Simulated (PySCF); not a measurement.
Gas-phase reaction: AlCH3 + C5H6 (cyclopentadiene) → Al + 3 C2H3 (vinyl)

Computed with PySCF and rigid-rotor harmonic-oscillator thermochemistry at 1 bar. † marks an energy on the PBE0/def2-TZVP geometry and frequencies; other levels use their own. Open shells (unrestricted): Al (multiplicity 2), C2H3 (vinyl) (multiplicity 2); the rest are closed-shell singlets. Spin-orbit splitting is ignored; it lowers the true energy and changes the entropy of Al. AlCH3: computed as isolated molecules; such fragments, hydroxides, amides, oligomers or adducts are transient or little studied in the gas.

M06-2X/def2-TZVP† gives ΔH°(298 K) = 913 kJ.

Question: What do PBE/def2-SVP, LDA/def2-TZVP†, ωB97M-V/def2-TZVP† give?

Answer: PBE/def2-SVP: 922 kJ; LDA/def2-TZVP†: 1055 kJ; ωB97M-V/def2-TZVP†: 926 kJ. For scale, ΔH°(298 K) is 913 kJ at this level, 926 kJ at ωB97M-V/def2-TZVP†, and runs from 815 to 1187 kJ over the 14 levels computed.
